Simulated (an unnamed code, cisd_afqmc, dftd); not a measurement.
System: C3H4, charge 0, singlet. C3H4 (SMILES C1C=C1).
B3LYP-D3(BJ)/def2-TZVP minimum from the unnamed code:
```
C
H 1 1.0889
H 1 1.0889 2 113.66
C 1 1.5050 2 119.64 3 -150.54
C 4 1.2868 1 64.69 2 -105.61
H 4 1.0750 5 149.73 1 180.00
H 5 1.0750 4 149.73 6 0.00
```

Quantity: enthalpy of formation at 298 K (by atomisation, with harmonic B3LYP-D3(BJ) thermal terms and the atoms' measured values of the G2/97 table; no spin-orbit terms), in kcal/mol. UHF or UKS for unpaired electrons; spin-orbit terms are left out. Cores are frozen in correlated methods. Rows without X2C or -DK are non-relativistic. AFQMC is phaseless with a CISD trial state; ± is one standard error, without the phaseless bias. Outlying blocks are dropped, and bars are widened where a walk drifts. Over all cases where full CI ran beside it in this data, AFQMC minus full CI had a median of +0.1 mEh and passed +0.4 mEh in a tenth of the cases. CBS(X,Y): correlation extrapolated as X^-3, Hartree-Fock from the larger set (Q,5: extrapolated as (X+1)exp(-9√X)). A bracket is a step between two methods taken in the basis named. The functionals are non-relativistic, so their misses hold any scalar relativity. Double hybrids freeze cores in their MP2 part. 'core' is core correlation in cc-pwCVTZ, 'X2C' scalar relativity in cc-pVTZ-DK, both at CCSD(T). For partners of very few electrons the exact lower level stands in for a higher one.

```tsv
level	program	enthalpy of formation at 298 K (kcal/mol)	difference against the last row
HF/cc-pVQZ	unnamed code	251.6	184.1
HF/cc-pV5Z	unnamed code	251.3	183.8
PBE0-D3(BJ)/def2-TZVPD	unnamed code + dftd3	59.5	-8.0
PBE0-D4/def2-TZVPD	unnamed code + dftd4	59.7	-7.8
wB97X-V/def2-TZVPD	unnamed code	68.3	0.8
B2PLYP/def2-TZVPD	unnamed code	75.6	8.1
B2GP-PLYP/def2-TZVPD	unnamed code	77.4	9.9
MP2/cc-pVDZ	unnamed code	108.9	41.4
MP2/cc-pVQZ	unnamed code	63.3	-4.2
CCSD/cc-pV5Z	unnamed code	85.9	18.4
CCSD/CBS(cc-pVQZ,cc-pV5Z)	unnamed code	83.2	15.7
AFQMC/CISD/cc-pVTZ	cisd_afqmc	87.1 ± 0.3	19.6
CCSD(T)/CBS(cc-pVQZ,cc-pV5Z) + [AFQMC/CISD - CCSD(T)]/cc-pVTZ + core + X2C	unnamed code + cisd_afqmc	68.4 ± 0.3	0.9
CCSD(T)/CBS(cc-pVQZ,cc-pV5Z) + [CCSDT(Q) - CCSD(T)]/cc-pVDZ + core + X2C	unnamed code	67.5	0.0
```
